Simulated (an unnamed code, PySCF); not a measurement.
Stretching the F1–F2 bond in F2 (multiplicity 1 held). Energies count from the point at 1.396 Å.


R- and RO- levels are restricted; in cc, def2 and unpolarised 6-31G sets they are followed outwards from rest. U- levels take the lowest unrestricted solution at each point, which mixes spins at long bonds. Active spaces are followed from rest. Curves can end on different states.

Cores are frozen in the correlated methods. Rows in 3-21G carry no dispersion term and start afresh at each structure.

Programs: the unnamed code with Gaussian orbitals; PySCF for 3-21G rows.

```csv
level,energy at R = 5.586 Å (kcal/mol)
R-HF/3-21G,231.84
U-r2SCAN/cc-pVTZ,39.82
R-B3LYP/cc-pVTZ,125.05
U-MP2/cc-pVTZ,16.90
R-CCSD(T)/cc-pVTZ,7.38
R-CCSDT/cc-pVTZ,35.76
"FIC-NEVPT4(SD) on CASSCF(14,8)/cc-pVTZ",34.40
"FIC-MRCISD on CASSCF(14,8)/cc-pVTZ",?
"FIC-MRCISD+Q on CASSCF(14,8)/cc-pVTZ",?
```

The low R-CCSD(T) value is a failure of the method, not the bond's true energy: on a closed-shell reference the perturbative triples overshoot at long bonds and the curve turns over.

Question: Complete the blanks.

Answer: 
- FIC-MRCISD on CASSCF(14,8)/cc-pVTZ, energy at R = 5.586 Å (kcal/mol): 31.35
- FIC-MRCISD+Q on CASSCF(14,8)/cc-pVTZ, energy at R = 5.586 Å (kcal/mol): 33.08

Doubts at one or more of the structures used: a restricted determinant that unrestricted orbitals would lower (R-HF/3-21G, R-B3LYP/cc-pVTZ, R-CCSD(T)/cc-pVTZ, R-CCSDT/cc-pVTZ); a spin-contaminated determinant (U-r2SCAN/cc-pVTZ, U-MP2/cc-pVTZ); other coupled-cluster roots lie near (R-CCSD(T)/cc-pVTZ, R-CCSDT/cc-pVTZ).
